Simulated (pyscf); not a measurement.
Structures and frequencies: ωB97X-D3(BJ)/def2-SVP in PySCF.

### Question
HO–Nb(F)(F)(F)–F + H₂ → HO–NbH(F)(F)–F + HF
Surface: singlet. Broken: F–Nb, H–H. Formed: H–Nb, F–H. Give ΔE‡ and ΔE from ωB97M-D3(BJ)/def2-TZVP, relative to the separated reactants.

### Answer
ΔE‡ = 33.3 kcal/mol, ΔE = +31.3 kcal/mol. Zero-point energy shifts the barrier by +3.3 kcal/mol. It is a four-centre exchange, with an imaginary mode of 828i cm⁻¹. On the product side the descent ends in an adduct with a F–Nb contact, 5.0 kcal/mol under the separated species and 5.5 kcal/mol under the saddle at ωB97X-D3(BJ)/def2-TZVP. What is counted as broken (F–Nb) persists as a longer contact in the product adduct; parting that adduct is a step of its own. At the saddle there is also a short H–Nb contact that neither side keeps. One saddle was located; it need not be the lowest between these sides. Elements past Kr carry the def2 core potentials, without spin-orbit coupling.
